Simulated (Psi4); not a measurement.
# C3H8O2 (2-methoxyethanol): DSD-PBEP86/cc-pVDZ (density fitting for correlation)

What is the vertical ionisation energy of C3H8O2 (2-methoxyethanol) at DSD-PBEP86/cc-pVDZ (density fitting for correlation)? 

Program for the calculation: Psi4 1.11.

1 further run of the same task is left out (set aside as unsound or not needed).

## 1. Starting point

The species is C3H8O2 (13 atoms), meant as a singlet with charge 0. SMILES: `COCCO`. The coordinates come from a PBE0-D4/def2-TZVP relaxation. This is one conformer, not always the lowest.

Bond lengths: C1–O2 1.401 Å, O2–C3 1.407 Å, C3–C4 1.507 Å, C4–O5 1.407 Å, C1–H6 1.099 Å, C1–H7 1.090 Å, C1–H8 1.099 Å, C3–H9 1.100 Å, C3–H10 1.101 Å, C4–H11 1.093 Å, C4–H12 1.099 Å, O5–H13 0.963 Å. Some angles: C1–O2–C3 112.9°, O2–C3–C4 107.4°, C3–C4–O5 111.7°, O2–C1–H6 111.4°, O2–C1–H7 107.7°, O2–C1–H8 111.4°, O2–C3–H9 110.1°, O2–C3–H10 110.7°, C4–C3–H9 110.0°, C4–C3–H10 110.5°.

## 2. The energy at DSD-PBEP86/cc-pVDZ (density fitting for correlation)

input.dat reads:

```
memory 2.2 GB

molecule mol {
  0 1
  C
  O 1 1.400723
  C 2 1.40698 1 112.93899
  C 3 1.507237 2 107.37281 1 -174.64401
  O 4 1.406721 3 111.69311 2 60.91007
  H 1 1.098571 2 111.40839 3 -61.27275
  H 1 1.090161 6 108.87468 2 118.59572
  H 1 1.098541 7 109.01203 6 -118.05693
  H 3 1.100369 2 110.06793 1 -54.97301
  H 3 1.100942 9 108.26301 2 -121.15814
  H 4 1.092567 5 107.2715 3 -120.11406
  H 4 1.09923 11 107.97194 5 119.87191
  H 5 0.962668 4 106.41722 11 -170.80934
  units angstrom
  symmetry c1
  no_reorient
  no_com
}

set basis cc-pVDZ
set reference rks
set puream true
set e_convergence 1e-09
set d_convergence 1e-08
set scf_type pk
set dft_radial_points 99
set dft_spherical_points 590
set num_frozen_docc 5

e_tot, wfn = energy("dsd-pbep86", return_wfn=True)
print_variables()
```

On the command line:

```console
psi4 -n 1 input.dat output.dat
```

output.dat:

```text
[...]
  Running in c1 symmetry.
[...]
  Nuclear repulsion =  194.033853638609770
[...]
  Multiplicity = 1
[...]
  Nalpha       = 21
  Nbeta        = 21
[...]
    Number of basis functions: 110
[...]
   @RKS iter   1:  -268.47382588051971   -5.90708e-01   4.56435e-03 ADIIS/DIIS
[...]
   @RKS iter  11:  -268.60227925881355   -1.63709e-11   6.88337e-09 DIIS
[...]
    Orbital Energies [Eh]
    ---------------------
    Doubly Occupied:
       1A    -20.071215     2A    -20.048124     3A    -10.911669
       4A    -10.909027     5A    -10.902410     6A     -1.280833
       7A     -1.236797     8A     -0.932844     9A     -0.839139
      10A     -0.758770    11A     -0.636887    12A     -0.617187
      13A     -0.605632    14A     -0.570461    15A     -0.525741
      16A     -0.522422    17A     -0.484463    18A     -0.440772
      19A     -0.430944    20A     -0.376807    21A     -0.375664
[...]
  @RKS Final Energy:  -268.60227925881355
   => Energetics <=
    Nuclear Repulsion Energy =            194.0338536386097701
    One-Electron Energy =                -750.8732449015932389
    Two-Electron Energy =                 298.6487253610716834
    DFT Exchange-Correlation Energy =     -10.4116133569018086
    Empirical Dispersion Energy =           0.0000000000000000
    VV10 Nonlocal Energy =                  0.0000000000000000
    Total Energy =                       -268.6022792588135530
[...]
 Multipole Moments:
 ------------------------------------------------------------------------------------
     Multipole            Electronic (a.u.)      Nuclear  (a.u.)        Total (a.u.)
 ------------------------------------------------------------------------------------
 L = 1.  Multiply by 2.5417464519 to convert [e a0] to [Debye]
 Dipole X            :         -1.2471056            1.6719158            0.4248102
 Dipole Y            :          1.2388116           -1.4224938           -0.1836822
 Dipole Z            :          2.7568895           -3.5807761           -0.8238866
 Magnitude           :                                                    0.9449826
[...]
```

Wall time 60 s (1 thread of Intel Xeon Platinum 8175M at 2.50GHz (Skylake/Cascade Lake), shared host); peak memory 0.95 GiB.

## 3. The doublet cation, same level

c3h8o2.json reads:

```json
{
  "schema_name": "qcschema_input",
  "schema_version": 1,
  "molecule": {
    "schema_name": "qcschema_molecule",
    "schema_version": 2,
    "symbols": ["C", "O", "C", "C", "O", "H", "H", "H", "H", "H", "H", "H", "H"],
    "geometry": [3.51464493, 0.56901543, 1.02313552, 0.89083579, 0.31301424, 1.26105204, -0.24504079, -0.75942424, -0.89043895, -3.06371848, -0.69309485, -0.48637771, -3.95716209, 1.79423826, -0.20074561, 4.4353006, -1.27342974, 0.76322259, 4.21915372, 1.42717786, 2.75843322, 4.01572471, 1.78384477, -0.58392537, 0.25520751, 0.33888459, -2.58376584, 0.40387227, -2.71659469, -1.16754839, -4.01799238, -1.50240786, -2.12868199, -3.53955152, -1.85501186, 1.16845546, -2.91123648, 2.57382588, 1.06720393],
    "molecular_charge": 1,
    "molecular_multiplicity": 2,
    "fix_symmetry": "c1",
    "fix_com": true,
    "fix_orientation": true
  },
  "driver": "energy",
  "model": {
    "method": "dsd-pbep86",
    "basis": "cc-pVDZ"
  },
  "keywords": {
    "reference": "uks",
    "puream": true,
    "e_convergence": 1e-09,
    "d_convergence": 1e-08,
    "scf_type": "pk",
    "dft_radial_points": 99,
    "dft_spherical_points": 590,
    "num_frozen_docc": 5,
    "maxiter": 100
  }
}
```

On the command line:

```console
psi4 --qcschema c3h8o2.json -n 1 --memory 2200MB
```

stdout:

```text
[...]
  Running in c1 symmetry.
[...]
  Nuclear repulsion =  194.033871921301653
[...]
  Multiplicity = 2
[...]
  Nalpha       = 21
  Nbeta        = 20
[...]
    Number of basis functions: 110
[...]
   @UKS iter   1:  -268.11683920736340   -2.33720e-01   4.32936e-03 DIIS/ADIIS
[...]
   @UKS iter  19:  -268.24924522149655   -4.09273e-12   7.25125e-09 DIIS
[...]
   @S^2 Observed:                7.595817969E-01
[...]
    Orbital Energies [Eh]
    ---------------------
    Alpha Occupied:
       1A    -20.511489     2A    -20.231298     3A    -11.168348
       4A    -11.160789     5A    -11.095308     6A     -1.681756
       7A     -1.425705     8A     -1.204684     9A     -1.101622
      10A     -1.007073    11A     -0.984407    12A     -0.918143
      13A     -0.884976    14A     -0.806413    15A     -0.771986
      16A     -0.742177    17A     -0.739047    18A     -0.714588
      19A     -0.703006    20A     -0.624251    21A     -0.564475
    Alpha Virtual:
      22A     -0.070784    23A     -0.033849    24A     -0.022123
      25A     -0.009623    26A      0.013008    27A      0.018096
[...]
  @UKS Final Energy:  -268.24924522149655
   => Energetics <=
    Nuclear Repulsion Energy =            194.0338719213016532
    One-Electron Energy =                -740.2556236604880269
    Two-Electron Energy =                 288.2749589346416315
    DFT Exchange-Correlation Energy =     -10.3024524169518070
    Empirical Dispersion Energy =           0.0000000000000000
    VV10 Nonlocal Energy =                  0.0000000000000000
    Total Energy =                       -268.2492452214965510
[...]
 Multipole Moments:
 ------------------------------------------------------------------------------------
     Multipole            Electronic (a.u.)      Nuclear  (a.u.)        Total (a.u.)
 ------------------------------------------------------------------------------------
 L = 1.  Multiply by 2.5417464519 to convert [e a0] to [Debye]
 Dipole X            :         22.3745786          -20.4348180            1.9397606
 Dipole Y            :        -10.7239541           10.3332870           -0.3906671
 Dipole Z            :         -5.4166496            5.6537582            0.2371087
 Magnitude           :                                                    1.9928654
[...]
```

The result, in JSON:

```text
{
 "driver": "energy",
 "model": {
  "method": "dsd-pbep86",
  "basis": "cc-pVDZ"
 },
 "success": true,
 "return_result": -268.6512307482926,
 "properties": {
  "calcinfo_nbasis": 110,
  "calcinfo_nmo": 110,
  "calcinfo_nalpha": 21,
  "calcinfo_nbeta": 20,
  "calcinfo_natom": 13,
  "nuclear_repulsion_energy": 194.03387192130165,
  "return_energy": -268.6512307482926,
  "scf_one_electron_energy": -740.255623660488,
  "scf_two_electron_energy": 288.27495893464163,
  "scf_xc_energy": -10.302452416951807,
  "scf_dipole_moment": [1.9397606385211006, -0.3906671136169848, 0.23710865115945268],
  "scf_total_energy": -268.24924522149655,
  "scf_iterations": 19
 }
}
```

Wall time 2.2 min (1 thread of Intel Xeon Platinum 8175M at 2.50GHz (Skylake/Cascade Lake), shared host); peak memory 0.95 GiB.

## 4. What came out

At DSD-PBEP86/cc-pVDZ (density fitting for correlation), 5 core orbitals frozen:

| quantity | value |
| --- | --- |
| singlet C3H8O2: total energy | -269.02420 Eh |
| singlet C3H8O2: HOMO energy (SCF part's orbitals) | -10.22 eV |
| singlet C3H8O2: LUMO energy (SCF part's orbitals) | 3.76 eV |
| singlet C3H8O2: HOMO–LUMO gap (SCF part's orbitals) | 13.98 eV |
| doublet cation: total energy | -268.65123 Eh |
| doublet cation: HOMO energy (SCF part's orbitals) (highest over α and β) | -15.36 eV |
| doublet cation: LUMO energy (SCF part's orbitals) (lowest over α and β) | -8.93 eV |
| doublet cation: ⟨S²⟩ | 0.760 |
| vertical ionisation energy (to the doublet cation) | 10.149 eV |

What this shows: Removing an electron at fixed nuclei costs 10.15 eV (979 kJ/mol). The negative HOMO energy of the first species, 10.22 eV, lies 0.07 eV above that difference.
